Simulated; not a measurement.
We consider fcc Al, described by PBE (plane waves, PAW).

A relaxed, unreconstructed slab of the (331) face has 19 atoms, two equal faces of 17.792 Å² each and an energy of -10210.4148 eV. A bulk cell of 19 atoms with the same orientation and in-plane k mesh has -10212.5706 eV. Energies are extrapolated to zero smearing.

Settings: plane-wave cutoff 500 eV, 20×20×1 k mesh (along the axes of the cell as run), Fermi–Dirac smearing 0.1 eV, scalar-relativistic PAW data made under PBE.

Worked out: γ = (E_slab − N E_bulk per atom)/2A = [-10210.4148 − 19 × (-10212.5706/19)]/(2 × 17.792) = 0.0606 eV/Å². With 16.022 J/m² per eV/Å² this is 0.97 J/m², or 1.08 eV per surface cell and face.

The program is a quantum-chemistry and plane-wave code.
